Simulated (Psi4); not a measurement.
CHF₃, triplet, at the geometry of the source list (a higher spin typed on purpose: for a closed-shell molecule this is an excited state). Base run: B3LYP/def2-SVP (Psi4).

The Psi4 input:
```
memory 2 GB

molecule {
0 3
F     1.09170000   -0.61180000   -0.38280000
C     0.00120000    0.00460000    0.05840000
F    -1.06050000   -0.69170000   -0.33100000
F    -0.05690000    1.20690000   -0.50290000
H     0.02450000    0.09200000    1.15840000
}

set {
  basis def2-svp
  reference uks
}

energy('b3lyp')
print_variables()
```

Each row names what was changed in the base input (with any setting that the change needs).

```csv
change,basis functions,E (Eh),dipole (D)
base,61,-337.57323,3.77
basis = cc-pVTZ-DK; relativity = none (with scf_type pk),134,-337.95980,4.27
basis = cc-pVTZ-DK; relativity = spin-free X2C (with scf_type pk),134,-338.26043,4.28
basis = cc-pVDZ-DK; relativity = none (with scf_type pk),61,-337.82966,3.78
basis = cc-pVDZ-DK; relativity = spin-free X2C (with scf_type pk),61,-338.13077,3.78
```

Totals shift with the method and basis; they matter in differences.

Open shells are given as the SCF converged; they aren't shown to be the lowest states, and a large step between rows can be another state.

Basis sets contracted for a relativistic Hamiltonian are a mismatch without it, so the rows without relativity aren't non-relativistic limits. No row has spin-orbit coupling; sets with core potentials leave out the core electrons.
